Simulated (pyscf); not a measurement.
HO–VH(Cl)(Cl)–Cl → O=V(Cl)(Cl)–Cl + hydrogen (H₂) (elimination; singlet surface; H–O, H–V broken, H–H formed). Optimised with ωB97X-D3(BJ)/def2-SVP in PySCF. Energies in kcal/mol from the reactant's lowest minimum found.

```tsv
level	barrier	reaction energy
ωB97X-D3(BJ)/def2-TZVP	25.5	-22.7
r²SCAN/def2-TZVP	18.3	-25.5
B3LYP-D3(BJ)/def2-TZVP	23.4	-23.6
PBE0-D3(BJ)/def2-TZVP	22.4	-20.5
M06-2X/def2-TZVP	30.3	-18.3
HF/def2-TZVP	48.1	-11.5
```

The functionals in the table span 12.0 kcal/mol in this barrier, from r²SCAN to M06-2X. At the saddle there is also a short H–V contact that neither side keeps. The same reactants have a lower exit, to [HO–V(Cl)(Cl)–Cl]• + H• (no saddle counted: cutting one bond costs +17.0 kcal/mol at ωB97M-D3(BJ)/def2-TZVP, against +26.2 kcal/mol here). This is the saddle that the search found; another between the same sides may lie lower.
